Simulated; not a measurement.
Reaction (substitution at a C–C bond): `CCCN` + `C#CN` → `C#CNCN` + `CC`

Isolated molecules relaxed with PBE0-D4/def2-TZVP; ΔE leaves out vibrations. CCSD(T)/CBS is the MP2 limit (def2-TZVPP, def2-QZVPP) plus CCSD(T) − MP2 in def2-TZVPP, frozen cores. This one scheme is used for every species. DFT in def2-TZVPP. One conformer a species, not always the lowest.

`CCCN`:

Z-matrix (Å, degrees):
```
C
C 1 1.519
H 1 1.092 2 111.5
H 1 1.094 2 111.0 3 120.1
H 1 1.093 2 111.6 3 -119.8
C 2 1.526 1 113.6 3 -178.9
H 2 1.097 1 109.8 3 58.9
H 2 1.096 1 109.6 3 -57.3
N 6 1.453 2 116.6 1 -62.5
H 6 1.096 2 109.2 1 59.7
H 6 1.095 2 109.1 1 175.1
H 9 1.013 6 110.6 2 -56.5
H 9 1.012 6 110.9 2 62.0
```

`C#CN`:

```xyz
6

C    -1.226    0.765   -0.044
C    -0.176    0.180   -0.042
N     1.024   -0.423   -0.074
H    -2.156    1.278   -0.043
H     1.473   -0.529    0.824
H     1.061   -1.271   -0.620
```

`C#CNCN`:

```xyz
11

C     1.736   -0.532    2.036
C     0.761   -0.314    1.364
N    -0.293   -0.015    0.594
C    -0.085    0.034   -0.864
N    -1.137    0.685   -1.575
H     2.589   -0.719    2.642
H    -1.145   -0.490    0.863
H     0.853    0.571   -1.013
H     0.042   -0.973   -1.276
H    -1.994    0.150   -1.575
H    -1.327    1.603   -1.196
```

`CC`:

Cartesian coordinates in Å:
```
C 0.335 -0.643 -0.225
C -0.335 0.643 0.225
H 1.374 -0.689 0.108
H -0.177 -1.521 0.177
H 0.335 -0.734 -1.314
H -1.374 0.689 -0.108
H 0.177 1.521 -0.177
H -0.335 0.734 1.314
```

```tsv
species	r2SCAN-D4 energy (Eh)
`CCCN`	-174.44541
`C#CN`	-132.66025
`C#CNCN`	-227.30263
`CC`	-79.80085
```

(1) Work out ΔE.

Largest T1 diagnostic among the species: 0.012.

Results:

(1) ΔE = (-227.30263) + (-79.80085) − (-174.44541) − (-132.66025) = 0.00218 Eh = +0.06 eV. CCSD(T)/CBS gives +0.11 eV.

In def2-TZVPP, CCSD(T) changes the Hartree–Fock value by +0.07 eV (the triples alone add −0.00 eV) and MP2 changes it by +0.07 eV.

Wall-clock times of runs on species here (6 to 13 atoms): PBE0-D4/def2-TZVPP single point (4 runs), 0.6 to 2.2 s each on 2 to 4 threads; PBE0-D4/def2-TZVP relaxation (4 runs), 2.7 to 27 s each on 2 to 4 threads; MP2/def2-QZVPP single point (2 runs), 19 to 22 s each on 4 threads; CCSD(T)/def2-QZVPP single point (2 runs), 2.9 to 4.8 min each on 2 threads. The processor was Arm Neoverse V2 (where recorded). Some hosts were shared with other jobs. The program was a development build.
